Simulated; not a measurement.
Debugging the interaction energy of a dimer with the counterpoise correction of CH4O2, SMILES OCO (unnamed code's Python interface).

`ch4o2_dimer.py`:
```python
"""Interaction energy of two CH4O2 molecules, with the counterpoise correction."""

import dft as az

FIRST = [
    ("O", (-1.1304, -0.5199, -0.0876)),
    ("C", (-0.075, 0.2645, 0.3499)),
    ("O", (1.0463, -0.5406, 0.2945)),
    ("H", (-1.094, -0.4301, -1.0714)),
    ("H", (0.067, 1.1611, -0.2733)),
    ("H", (-0.2499, 0.5801, 1.3861)),
    ("H", (1.4363, -0.5153, -0.5984)),
]
SECOND = [
    ("O", (1.6362, 4.0189, 2.6576)),
    ("C", (1.8118, 2.7264, 2.1895)),
    ("O", (1.1668, 1.9034, 3.0923)),
    ("H", (0.7556, 4.2803, 2.2923)),
    ("H", (1.3957, 2.5864, 1.1797)),
    ("H", (2.8809, 2.4804, 2.1668)),
    ("H", (0.2224, 1.8262, 2.8638)),
]

def energy(atoms, ghosts=()):
    molecule = az.Crystal.molecule()
    for symbol, xyz in atoms:
        molecule = molecule.atom(symbol, xyz)
    calc = (
        molecule.calculation()
        .basis(gaussian="def2-SVP")
        .functional("b3lyp")
    )
    deck = calc.input()
    if ghosts:
        deck = deck.set(az.key.basis.gaussian.ghost_atoms, [{"symbol": s, "position_ang": list(xyz)} for s, xyz in ghosts])
    return az.Session.from_dict(deck).plan().execute().report()["free_energy_ev"]

# monomers in their own basis and in the basis of the dimer
both = energy(FIRST + SECOND)
alone = energy(FIRST) + energy(SECOND)
ghosted = energy(FIRST, SECOND) + energy(SECOND, FIRST)
print(f"dimer {both:.6f} eV")
print(f"interaction, uncorrected   {(both - alone):8.3f} eV")
print(f"interaction, counterpoise  {(both - ghosted):8.3f} eV")
print(f"basis-set superposition    {(alone - ghosted):8.3f} eV")
```

Output of `python ch4o2_dimer.py`:
```text
Traceback (most recent call last):
  File "ch4o2_dimer.py", line 39, in <module>
    both = energy(FIRST + SECOND)
  File "ch4o2_dimer.py", line 36, in energy
    return az.Session.from_dict(deck).plan().execute().report()["free_energy_ev"]
           ~~~~~~~~~~~~~~~~~~~~~~~~~~~~~~~~~~~~~~~~~~~~~~~~~~^^
TypeError: 'dict' object is not callable
```

What is wrong, and how is it mended?

The fault: report is a dict, not a method. The correction:

```diff
--- before
+++ after
@@ -35,3 +35,3 @@
         deck = deck.set(az.key.basis.gaussian.ghost_atoms, [{"symbol": s, "position_ang": list(xyz)} for s, xyz in ghosts])
-    return az.Session.from_dict(deck).plan().execute().report()["free_energy_ev"]
+    return az.Session.from_dict(deck).plan().execute().report["free_energy_ev"]
```

With that change:

```console
$ python ch4o2_dimer.py
dimer -10383.312740 eV
interaction, uncorrected      0.017 eV
interaction, counterpoise     0.109 eV
basis-set superposition       0.091 eV
```

Caveats:
- Total energies depend on the basis set; only differences at equal settings carry meaning.
- The dimer is a generated trial pose of unrelaxed monomers, not a minimum, so the figure is no binding energy, and the basis set is small.
- b3lyp holds the VWN-RPA fit, as in Gaussian; the form of ORCA and Turbomole is b3lyp5.
- This level lacks the dispersion part of the attraction (electrostatics and induction are there), which can decide the sign where the interaction is weak.
- Wall time of the script: 11 s on 1 thread of Arm Neoverse V2 (shared host), peak memory 0.28 GiB.

(Lines on the test bed's own set-up are left out of the output.)
